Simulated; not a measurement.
Molecular dynamics of C$_{2}$H$_{3}$NOS

Input:

```yaml
crystal:
  periodic: [false, false, false]
  atoms:
    - { symbol: O, position_ang: [-0.272689, 2.010872, 0.634622] }
    - { symbol: C, position_ang: [-0.094089, 0.762078, 0.145074] }
    - { symbol: "N", position_ang: [0.029202, -0.375728, 0.780447] }
    - { symbol: C, position_ang: [0.183478, -1.213676, -0.439095] }
    - { symbol: S, position_ang: [0.026165, 0.357744, -1.648358] }
    - { symbol: H, position_ang: [-0.306751, 1.987696, 1.626648] }
    - { symbol: H, position_ang: [-0.646615, -1.910371, -0.611843] }
    - { symbol: H, position_ang: [1.173398, -1.675815, -0.543296] }
basis:
  gaussian: { orbitals: "6-31G" }
hamiltonian:
  xc: pbe
md:
  timestep: 0.5
  n_steps: 500
  ensemble: nvt_langevin
  temperature: 300.0
  initial_velocities: maxwell_boltzmann
  seed: 385647
  friction: 0.01
  masses: [{ species: H, mass: 2.014 }]
```

Command:

```bash
$ dft run input.yaml --threads 1 --pin off --max-ram 2048MiB --backend cpu --events-out ev --progress --plain --runs-dir out
```

It starts from a relaxed structure.

Output, in part (step lines, the closing report, with atoms numbered from 0):

```
md step     0: t =     0.00 fs  T =   262.5 K  F+E_penalty+E_count = -16479.72894408 eV  E_kin = 0.271446 eV  (26 SCF iters)
md step     1: t =     0.50 fs  T =   250.4 K  F+E_penalty+E_count = -16479.72515074 eV  E_kin = 0.258912 eV  (30 SCF iters)
md step     2: t =     1.00 fs  T =   238.3 K  F+E_penalty+E_count = -16479.71460002 eV  E_kin = 0.246391 eV  (30 SCF iters)
md step     3: t =     1.50 fs  T =   227.4 K  F+E_penalty+E_count = -16479.69931492 eV  E_kin = 0.235113 eV  (30 SCF iters)
md step     4: t =     2.00 fs  T =   216.2 K  F+E_penalty+E_count = -16479.68134251 eV  E_kin = 0.223562 eV  (30 SCF iters)
md step     5: t =     2.50 fs  T =   205.8 K  F+E_penalty+E_count = -16479.66279793 eV  E_kin = 0.212857 eV  (29 SCF iters)
md step     6: t =     3.00 fs  T =   177.9 K  F+E_penalty+E_count = -16479.64453151 eV  E_kin = 0.183983 eV  (30 SCF iters)
md step     7: t =     3.50 fs  T =   161.3 K  F+E_penalty+E_count = -16479.62693024 eV  E_kin = 0.166777 eV  (30 SCF iters)
[... lines left out ...]
md step   497: t =   248.50 fs  T =   303.9 K  F+E_penalty+E_count = -16479.34667503 eV  E_kin = 0.314237 eV  (29 SCF iters)
md step   498: t =   249.00 fs  T =   277.9 K  F+E_penalty+E_count = -16479.33150290 eV  E_kin = 0.287343 eV  (29 SCF iters)
md step   499: t =   249.50 fs  T =   266.6 K  F+E_penalty+E_count = -16479.32049558 eV  E_kin = 0.275649 eV  (29 SCF iters)
md step   500: t =   250.00 fs  T =   256.6 K  F+E_penalty+E_count = -16479.31393027 eV  E_kin = 0.265305 eV  (27 SCF iters)
Total energy: -16479.31395411 eV, -605.6036177335 hartree
Atom 0 at     0.170523     1.886915     0.998139 Å, force     0.687142     0.904721     3.038717 eV/Å
Atom 1 at     0.177434     0.845056     0.206385 Å, force    -0.103038     1.554890    -2.183321 eV/Å
Atom 2 at     0.269859    -0.404891     0.415487 Å, force    -0.551631    -2.458350    -0.632985 eV/Å
Atom 3 at     0.082784    -0.740986    -1.068779 Å, force     3.259712    -0.480672    -0.320069 eV/Å
Atom 4 at     0.088540     1.104544    -1.632167 Å, force    -0.666192     0.625936     0.161158 eV/Å
Atom 5 at     0.426482     1.572973     1.945144 Å, force    -0.436374     0.640915    -0.960740 eV/Å
Atom 6 at    -0.807079    -1.273041    -1.346897 Å, force    -0.567505    -0.465641     0.015001 eV/Å
Atom 7 at     1.074609    -1.089968    -1.553255 Å, force    -1.622114    -0.321799     0.882241 eV/Å
Dipole moment:     0.058352    -0.151980     0.140722 e Å
```

The steps, from the saved trajectory:

```tsv
time (fs)	T (K)	potential energy less start (eV)
0.0	262	0.000
8.0	166	0.149
16.0	154	0.203
24.0	180	0.154
32.0	219	0.100
40.0	204	0.195
48.0	270	0.148
56.0	245	0.139
64.0	216	0.261
72.0	410	0.125
80.0	312	0.155
88.0	118	0.340
96.0	216	0.316
104.0	359	0.183
112.0	348	0.261
120.0	228	0.319
128.0	220	0.379
136.0	441	0.153
144.0	404	0.278
152.0	346	0.292
160.0	380	0.282
168.0	397	0.354
176.0	418	0.208
184.0	306	0.343
192.0	313	0.362
200.0	273	0.338
208.0	380	0.174
216.0	270	0.280
224.0	97	0.429
232.0	390	0.223
240.0	406	0.195
248.0	320	0.366
```

The run went to its last step. The mean temperature of the second half is 13 % above the set value. A run of 0.25 ps of so small a system gives no equilibrium averages. Limits of this set-up: no polarisation functions.

The same pairs are bonded in the first frame and the last. Pairs count as bonded within 1.25 times the sum of covalent radii (0.12 Å more for H–H).

Last frame:

```xyz
8
Properties=species:S:1:pos:R:3
O 0.171 1.887 0.998
C 0.177 0.845 0.206
N 0.270 -0.405 0.415
C 0.083 -0.741 -1.069
S 0.088 1.105 -1.632
H 0.426 1.573 1.945
H -0.807 -1.273 -1.347
H 1.075 -1.090 -1.553
```

Time of the run: 19 min on 1 thread of Arm Neoverse V1, with other jobs on the host, peak memory 0.1 GiB.
